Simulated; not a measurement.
Reactions of C$_{2}$H$_{2}$F$_{2}$O, SMILES `OC=C(F)F`.

Calculated with an electronic-structure code (gas phase, PBE0-D4/def2-TZVP geometries, no zero-point term in ΔE). CBS: MP2 limit from def2 TZ/QZ plus the TZ coupled-cluster correction, frozen cores. This one scheme is used for every species, atoms too. Double bonds are as drawn, so ΔE can hold a change between cis and trans. Functionals use def2-TZVPP. Open shells (•) are unrestricted, without spin–orbit coupling. Spin–orbit coupling would lower the free atoms: a little for C, F, O. Each species was taken in one conformer, which may not be the lowest.

```
                                  reaction  PBE0-D4 (kJ/mol)  MP2/CBS(def2) (kJ/mol)  CCSD(T)/CBS(def2) (kJ/mol)
      `OC=C(F)F` → 2 C• + 2 F• + 2 H• + O•              2866                    2953                        2837
    `OC=C(F)F` + HCl → `O/C=C(/F)Cl` + H–F               -19                     -38                         -26
         `OC=C(F)F` + H₂ → `C=C(F)F` + H₂O              -118                    -131                        -127
     `OC=C(F)F` + NH₃ → `N/C(F)=C\O` + H–F               -51                     -63                         -55
`OC=C(F)F` + ethylene → `C=CC=C(F)F` + H₂O               -94                    -108                         -96
           `OC=C(F)F` → `F[C@@H]1O[C@H]1F`                 0                       1                           7
```

Largest T1 diagnostic: 0.013, for `F[C@@H]1O[C@H]1F`.

Wall-clock times of runs on species here (2 to 10 atoms): PBE0-D4/def2-TZVPP single point (12 runs), 0.05 to 3.5 s each; PBE0-D4/def2-TZVP vibrational analysis (12 runs), 0.15 s to 2.5 min each. They ran on 2 to 4 threads of various AMD EPYC, Arm Neoverse and Intel Xeon processors (where recorded). Some hosts were shared, so the times are rough. The program was a development build.
